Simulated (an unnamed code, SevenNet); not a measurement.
For chalcopyrite AgAlS₂, the machine-learned potential SevenNet-l3i5 (trained on PBE and PBE+U data) gives:

| Property | Result |
|---|---|
| lattice parameter a | 5.748 Å |
| c axis length | 10.520 Å |
| bulk modulus B0 | 64.7 GPa |

Task: What does r²SCAN in the unnamed code (PAW) give for the same quantities?

Result: 
- lattice constant a: 5.730 Å (decreases by 0.3 %)
- lattice parameter c: 10.347 Å (drops by 1.6 %)
- bulk modulus: 70.3 GPa (goes up by 8.7 %)

Changes are worked out from the printed values.

Unless a cell is named, each level is at its own relaxed cell (SevenNet-l3i5 21.72, r²SCAN 21.23 Å³/atom).

Caveats: the bulk modulus is −V dP/dV from two relaxed cells at ±2 % in volume (r²SCAN). The unnamed code's density-functional and Hartree–Fock values are scalar-relativistic unless marked +SOC, with PAW data made under PBE.

The unnamed code is an electronic-structure program.
